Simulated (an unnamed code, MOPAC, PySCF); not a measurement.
Complex: CH4O (SMILES CO) (first 6 atoms) with CH4O (SMILES CO); geometry from B3LYP-D3(BJ)/def2-TZVP, rigid monomers moved along the line of their centres of mass till O2···H12 is 3.36 Å.
(charge 0, multiplicity 1):
```json
[
 {"atom": "C", "x (Å)": "0.6797", "y (Å)": "0.1544", "z (Å)": "-0.0606"},
 {"atom": "O", "x (Å)": "-0.5137", "y (Å)": "0.2117", "z (Å)": "0.7240"},
 {"atom": "H", "x (Å)": "1.0178", "y (Å)": "-0.8747", "z (Å)": "-0.2069"},
 {"atom": "H", "x (Å)": "1.4433", "y (Å)": "0.6947", "z (Å)": "0.4946"},
 {"atom": "H", "x (Å)": "0.5400", "y (Å)": "0.6363", "z (Å)": "-1.0319"},
 {"atom": "H", "x (Å)": "-1.2129", "y (Å)": "-0.2705", "z (Å)": "0.2708"},
 {"atom": "C", "x (Å)": "0.6545", "y (Å)": "-0.0470", "z (Å)": "5.6427"},
 {"atom": "O", "x (Å)": "0.5533", "y (Å)": "-1.0830", "z (Å)": "4.6849"},
 {"atom": "H", "x (Å)": "1.2531", "y (Å)": "0.7985", "z (Å)": "5.2811"},
 {"atom": "H", "x (Å)": "1.1484", "y (Å)": "-0.4601", "z (Å)": "6.5227"},
 {"atom": "H", "x (Å)": "-0.3275", "y (Å)": "0.3337", "z (Å)": "5.9489"},
 {"atom": "H", "x (Å)": "0.1281", "y (Å)": "-0.7249", "z (Å)": "3.8891"}
]
```

Counterpoise-corrected where a basis set is named; no monomer relaxation. Rows marked so take none.

Cores are frozen in the correlated methods. Rows in 3-21G, 6-31G*, STO-3G carry no dispersion term and start afresh at each structure (6-31G* with six Cartesian d functions). MP2/6-31G* freezes PySCF's default core. The state that PM3 reach isn't checked.

Run with the unnamed code; MOPAC for PM3 (differences of heats of formation); PySCF for 3-21G rows, 6-31G* rows, STO-3G rows, the dispersion terms. Each number belongs to the level named beside it.

Other levels give for the interaction energy: PBE/def2-TZVPPD -61.8; B3LYP/def2-TZVPPD -55.2; B3LYP-D3(BJ)/def2-TZVPPD -67.4; wB97M-V/def2-TZVPPD -68.2; CCSD(T)/aug-cc-pVDZ -67.3 meV.

Common cheap choices:

```csv
level,interaction energy (meV)
PM3,-29.8
HF/STO-3G (no counterpoise),-35.2
HF/6-31G*,-68.0
HF/6-31G* (no counterpoise),-79.1
B3LYP/3-21G (no counterpoise),-74.8
B3LYP/6-31G* (no counterpoise),-77.1
M06-2X/6-31G* (no counterpoise),-82.5
MP2/6-31G*,-70.2
```
